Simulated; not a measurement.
One start relaxed at several levels (unnamed code in def2-TZVP; correlated levels with the program's default frozen cores; the program runs unrestricted): phosphine, multiplicity 3.

```xyz
4

P      0.0400     0.0065     0.5571
H     -0.4742     1.0692    -0.1150
H      1.1239    -0.1371    -0.2891
H     -0.6898    -0.9387    -0.1530
```
Charge 0, spin multiplicity 3.

MP2 started from a stationary point reached with r2SCANh/def2-TZVP; CCSD(T) started from a stationary point reached with r2SCANh/def2-TZVP. Bonds are judged by distance (1.2 times the sum of covalent radii, 1.32 for bridging hydrogen, 1.5 where pieces are held stiffly; atoms across a flat four-ring of two O, N, S or halogen bridges, and doubly bridged s-block atoms, are not joined).

The multiplicity alone is fixed; the levels may sit in different spatial states.

```tsv
level	first stationary point	lowering from it (kcal/mol)	final structure	point group	P–H bonds (Å)	lowest mode (cm⁻¹)	rough cost (core-s, shared machine)
r2SCANh	minimum	0.0	same bonds	C2v	1.411 to 1.537	884	40
CAM-B3LYP	minimum	0.0	same bonds	C2v	1.407 to 1.536	892	30
MP2	minimum	0.0	same bonds	C2v	1.404 to 1.521	946	20 (from a pre-relaxed start)
CCSD(T)	minimum	0.0	same bonds	C2v	1.411 to 1.537	912	100 (from a pre-relaxed start)
```

r2SCANh: At this level the state lies 72.5 kcal/mol above the end found at multiplicity 1.
r2SCANh, CAM-B3LYP: At the end point <S²> = 2.01.
CAM-B3LYP: At this level the state lies 78.3 kcal/mol above the end found at multiplicity 1.
MP2: At this level the state lies 80.9 kcal/mol above the end found at multiplicity 1.
MP2, CCSD(T): At the end point <S²> of the reference = 2.04.
CCSD(T): At this level the state lies 80.5 kcal/mol above the end found at multiplicity 1.
